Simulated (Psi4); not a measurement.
# C2ClFN+ (SMILES Fc1n[c+]1Cl): a chain of runs, part 2 of 2

Psi4 1.11. The steps go on from the part before.

## (3) The harmonic vibrations at MP2/6-31G(d,p) (density fitting, density fitting for correlation, Cartesian functions) (run 2)

Input file job.dat:

```
memory 1600 mb

molecule system {
  1 1
  F      0.119515    -1.683216     1.084870
  C     -0.094285    -0.619142     0.440607
  N     -1.070363     0.247359     0.159778
  C      0.195729     0.446304    -0.357768
  Cl     1.029700     1.460386    -1.287202
  symmetry c1
}

set globals {
  basis                      6-31G**
  t                          600.0
  freeze_core                true
  rotational_symmetry_number 1
}

freq("mp2")
```

Run with:

```console
$ psi4 -i job.dat -o job.out -n 1
```

job.out, cut to the lines that bear on the results:

```text
[...]
  Running in c1 symmetry.
[...]
  Nuclear repulsion =  188.382451968149894
[...]
  Multiplicity = 1
[...]
  Nalpha       = 22
  Nbeta        = 22
[...]
    Number of basis functions: 79
[...]
   @DF-RHF iter   1:  -688.56389469148928    3.24124e-01   6.08705e-03 ADIIS/DIIS
[...]
   @DF-RHF iter  18:  -688.68429152320402   -6.82121e-13   5.89842e-11 DIIS
[...]
  @DF-RHF Final Energy:  -688.68429152320402
   => Energetics <=
    Nuclear Repulsion Energy =            188.3777972050549749
    One-Electron Energy =               -1311.0631005170321259
    Two-Electron Energy =                 434.0010117887730985
    Total Energy =                       -688.6842915232040241
[...]
  -Total Gradient:
     Atom            X                  Y                   Z
    ------   -----------------  -----------------  -----------------
       1        0.000015675723    -0.000068384946     0.000060810327
       2        0.000118465345     0.000212024675    -0.000253139671
       3       -0.000077333710     0.000058876995    -0.000025710728
       4       -0.000266649549    -0.000441614977     0.000481127401
       5        0.000209842203     0.000239098236    -0.000263087334
[...]
  ==> Harmonic Vibrational Analysis <==
[...]
  Freq [cm^-1]                 248.2973            309.3515            533.9727
[...]
  IR activ [km/mol]             3.4904             25.7925             11.3615
[...]
  Freq [cm^-1]                 602.3647            673.1824            895.6572
[...]
  IR activ [km/mol]             8.4235             25.1959              1.7005
[...]
  Freq [cm^-1]                1334.5918           1436.7776           1977.6027
[...]
  IR activ [km/mol]            353.0208            253.8875            161.6539
[...]
  Total E_0, Enthalpy at 0 [K]                                                         -689.36003444 [Eh]
[...]
  Total H, Enthalpy at  600.00 [K]                                                     -689.34612373 [Eh]
[...]
  Total G, Gibbs energy at  600.00 [K]                                                 -689.42495840 [Eh]
[...]
```

Standard output:

```text
Warning: used thermodynamics relations inappropriate for low-frequency modes: ['248.2973' '309.3515' '533.9727' '602.3647']
```

It took 31 s on 1 thread of Intel Xeon 6975P-C (Granite Rapids), shared host; peak memory 0.26 GiB.

## (4) The energy at MP2/cc-pVTZ (density fitting, density fitting for correlation) (run 3)

Input file input.in:

```
memory 1.6 GB

molecule system {
  1 1
  F      0.119515    -1.683216     1.084870
  C     -0.094285    -0.619142     0.440607
  N     -1.070363     0.247359     0.159778
  C      0.195729     0.446304    -0.357768
  Cl     1.029700     1.460386    -1.287202
  units angstrom
}

set basis cc-pVTZ
set freeze_core true

e_tot, wfn = energy('mp2', return_wfn=True)
```

Run with:

```console
$ psi4 input.in input.out -n 1
```

input.out, cut to the lines that bear on the results:

```text
[...]
  Running in c1 symmetry.
[...]
  Nuclear repulsion =  188.382451968149894
[...]
  Multiplicity = 1
[...]
  Nalpha       = 22
  Nbeta        = 22
[...]
    Number of basis functions: 154
[...]
   @DF-RHF iter   1:  -688.70614723926167    2.73339e-01   2.90895e-03 ADIIS/DIIS
[...]
   @DF-RHF iter  13:  -688.81019114839171   -3.01270e-11   8.19180e-09 DIIS
[...]
    Orbital Energies [Eh]
    ---------------------
    Doubly Occupied:
       1A   -105.147304     2A    -26.646121     3A    -15.947352
       4A    -11.722882     5A    -11.694070     6A    -10.870456
       7A     -8.337464     8A     -8.334626     9A     -8.334186
      10A     -1.976153    11A     -1.685461    12A     -1.454167
      13A     -1.165600    14A     -1.125580    15A     -1.019997
      16A     -1.009943    17A     -0.993736    18A     -0.887605
      19A     -0.859432    20A     -0.799767    21A     -0.731855
      22A     -0.714868
[...]
  @DF-RHF Final Energy:  -688.81019114839171
   => Energetics <=
    Nuclear Repulsion Energy =            188.3824519681498941
    One-Electron Energy =               -1311.4680378356424626
    Two-Electron Energy =                 434.2753947191008592
    Total Energy =                       -688.8101911483918229
[...]
 Multipole Moments:
 ------------------------------------------------------------------------------------
     Multipole            Electronic (a.u.)      Nuclear  (a.u.)        Total (a.u.)
 ------------------------------------------------------------------------------------
 L = 1.  Multiply by 2.5417464519 to convert [e a0] to [Debye]
 Dipole X            :          0.7696418           -0.5561798            0.2134620
 Dipole Y            :         -0.6731110            0.6648139           -0.0082971
 Dipole Z            :          0.2146796           -0.2740577           -0.0593781
 Magnitude           :                                                    0.2217220
[...]
```

Run time: 2.8 s. Hardware: 1 thread of Intel Xeon 6975P-C (Granite Rapids), shared host; peak memory 0.36 GiB.

## (5) Outcome

This closing draws on all 2 parts.

```
                                                                  quantity             value
                               run 1, MP2/6-31G**: total energy at the end     -689.37829 Eh
           run 1, MP2/6-31G**: correlation energy (9 core orbitals frozen)        -694.0 mEh
                                    run 2, MP2/6-31G**: correlation energy        -694.0 mEh
                            run 2, MP2/6-31G**: lowest harmonic wavenumber          248 cm⁻¹
                           run 2, MP2/6-31G**: highest harmonic wavenumber         1978 cm⁻¹
                                     run 2, MP2/6-31G**: zero-point energy       47.9 kJ/mol
run 2, MP2/6-31G**: ideal-gas entropy at 600 K (symmetry number 1 as used)  82.4 cal/(mol K)
                                          run 3, MP2/cc-pVTZ: total energy     -689.70763 Eh
                   run 3, MP2/cc-pVTZ: HOMO energy (Hartree–Fock orbitals)         -19.45 eV
                   run 3, MP2/cc-pVTZ: LUMO energy (Hartree–Fock orbitals)          -4.82 eV
                 run 3, MP2/cc-pVTZ: HOMO–LUMO gap (Hartree–Fock orbitals)          14.63 eV
           run 3, MP2/cc-pVTZ: correlation energy (9 core orbitals frozen)        -897.4 mEh
```

**Reading.** The optimisation (run 1, MP2/6-31G**) took 5 steps and changed the energy by -0.102 eV. All 9 modes (run 2, MP2/6-31G**) are real, so the shape is a minimum at this level.
